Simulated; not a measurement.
Consider the substitution at a C–S bond: `C/C=C(\F)SC` + NH₃ → `C/C=C(\N)F` + CH₃SH.

Computed with an electronic-structure code on PBE0-D4/def2-TZVP structures; ΔE is electronic, products minus reactants. CCSD(T)/CBS is the MP2 limit (def2-TZVPP, def2-QZVPP) plus CCSD(T) − MP2 in def2-TZVPP, frozen cores. This one scheme is used for every species. Double bonds are as drawn, so ΔE can hold a change between cis and trans. Functionals use def2-TZVPP. B3LYP here is the variant with VWN-RPA as its local correlation; programs differ in this. Each species was taken in one conformer, which may not be the lowest.

```tsv
level	ΔE (kJ/mol)
B3LYP-D4	6.4
ωB97X-V	3.9
ωB97M-V	5.6
PBE	5.6
B3LYP	0.8
HF/def2-TZVPP	-9.8
CCSD(T)/def2-TZVPP	8.4
SCS-MP2/def2-QZVPP	11.8
```

Q: What does CCSD(T)/CBS give? (Best estimate.)

A: The calculation gave: +12.5 kJ/mol. The listed levels differ from it by -6.1, -8.6, -6.9, -6.9, -11.7, -22.3, -4.1, -0.7 kJ/mol.

Largest T1 diagnostic among the species: 0.012.

In def2-TZVPP, CCSD(T) changes the Hartree–Fock value by +18.2 kJ/mol (the triples alone add +4.3 kJ/mol) and MP2 changes it by +22.5 kJ/mol. The D4 term adds +5.7 kJ/mol with B3LYP and +3.3 kJ/mol with PBE0; it sums over pairs of atoms, weighted by their polarisabilities, and B3LYP, whose exchange is more repulsive, gets the larger term. From PBE to PBE0 (25 % exact exchange), in def2-TZVPP and without D4, ΔE moves by −4.5 kJ/mol.

CCSD(T)/CBS has its own doubt, a few kJ/mol and more with outer-core shells, so smaller differences from it don't rank the levels.

Wall times of runs on species here (4 to 13 atoms): PBE0-D4/def2-TZVPP single point (4 runs), 0.35 to 2.4 s each on 2 to 4 threads, plus one NVIDIA H100 GPU for one of the runs; MP2/def2-QZVPP single point (2 runs), 3.4 to 27 s each on 2 to 4 threads, plus one NVIDIA H100 GPU for one of the runs. They ran on AMD EPYC 7R13 or Intel Xeon 6975P-C (where recorded). Some hosts and some GPUs were shared with other jobs. The program was a development build.
